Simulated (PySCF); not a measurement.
Highest orbital energy against ionisation energy along the noble gases

Calculated with PySCF 2.14, no spin-orbit coupling. Each cell gives −ε(HOMO) / ΔSCF in eV; NIST values include spin-orbit coupling, (s) semi-empirical, (t) theoretical.

```
                                                                                       species              UHF              LDA              PBE             PBE0           r2SCAN  NIST (lowest levels)
       He (aug-cc-pVQZ with one added diffuse shell each of s, p, d, f type, non-relativistic)  24.978 / 23.448  15.522 / 24.304  15.763 / 24.468  18.220 / 24.448  16.537 / 24.622                24.587
    Ne (aug-cc-pVQZ with one added diffuse shell each of s, p, d, f, g type, non-relativistic)  23.147 / 19.660  13.559 / 22.189  13.352 / 21.661  16.002 / 21.451  13.988 / 21.483                21.565
Ar (aug-cc-pV(Q+d)Z with one added diffuse shell each of s, p, d, f, g type, non-relativistic)  16.084 / 14.549  10.407 / 15.991  10.290 / 15.705  11.983 / 15.715  10.730 / 15.754                15.760
Kr (aug-cc-pVQZ-PP with one added diffuse shell each of s, p, d, f, g type with ECP10MDF, ECP)  14.238 / 13.038   9.365 / 14.284   9.229 / 13.990  10.721 / 14.040   9.640 / 14.122                14.000
Xe (aug-cc-pVQZ-PP with one added diffuse shell each of s, p, d, f, g type with ECP28MDF, ECP)  12.415 / 11.449   8.373 / 12.610   8.229 / 12.324   9.515 / 12.386   8.582 / 12.420                12.130
Rn (aug-cc-pVQZ-PP with one added diffuse shell each of s, p, d, f, g type with ECP60MDF, ECP)  11.631 / 10.748   7.914 / 11.918   7.741 / 11.610   8.944 / 11.664   8.075 / 11.665                10.748
```

Question: How far is −ε(HOMO) from ΔSCF on average for each method, and why?

Answer: UHF 1.60 eV; LDA -6.03 eV; PBE -5.86 eV; PBE0 -4.05 eV; r2SCAN -5.42 eV. Hartree-Fock orbital energies lack relaxation and so exceed the ΔSCF value; semilocal functionals have convex E(N) from self-interaction, so their HOMO lies far too high; exact exchange moves hybrids part of the way back.
